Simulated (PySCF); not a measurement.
Bonds broken one at a time in the series CF3-X. All species are isolated molecules in the gas phase. One relaxed conformer stands for each flexible species; it need not be the lowest. Strings in code marks are SMILES.

The dipole moment from two functionals at the same geometries (B3LYP-D3(BJ)/def2-TZVP), both in PySCF: PBE-D3(BJ)/def2-TZVP and B3LYP-D3(BJ)/def2-TZVP. B3LYP has the VWN-RPA correlation part, as in Gaussian. 

```tsv
species	PBE-D3(BJ)/def2-TZVP (D)	B3LYP-D3(BJ)/def2-TZVP (D)
radical fragment (`[CH3]`)	0.00	0.00
whole molecule (`FC(F)(F)F`)	0.00	0.00
whole molecule (`FC(F)(F)Br`)	0.25	0.44
radical fragment (`[SiH3]`)	0.03	0.08
whole molecule (`FC(F)(F)B`)	1.67	1.92
radical fragment (`F[C](F)[GeH3]`)	1.50	1.76
```

Over these rows, drawn at random from the members with no instability flagged (it was tested for open shells, ions and some series alone), PBE minus B3LYP-D3(BJ): mean -0.13 D, from -0.26 D to 0.00 D.
